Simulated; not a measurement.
Input:
A basis named .json is the Basis Set Exchange file of that set.

Input:
```yaml
crystal:
  periodic: [false, false, false]
  atoms:
    - {symbol: C, position_ang: [-0.07333892, 0.62108440, 0.12511202]}
    - {symbol: O, position_ang: [0.04964478, -0.69228382, -0.18453082]}
    - {symbol: H, position_ang: [-1.17755159, 0.85327864, 0.11267856]}
    - {symbol: H, position_ang: [0.62329492, -1.20666677, 0.43207005]}
    - {symbol: H, position_ang: [0.46134704, 0.96838311, 1.00345248]}
    - {symbol: H, position_ang: [0.13578494, 1.19676917, -0.82262667]}
basis:
  gaussian:
    orbitals: def2-QZVPP.json
    fitting: {mean_field: def2-universal-jkfit, correlation: def2-QZVPP-RIFIT.json}
total_charge: 1
magnetization: {spin_polarized: true, initial_magnetization: 1}
correlation: {method: mp2, electrons: outside_noble_gas}
```

Problem. Predict the final energy.

Solution. -115.14421 Eh (RI-MP2/def2-QZVPP). The basis has 234 functions.
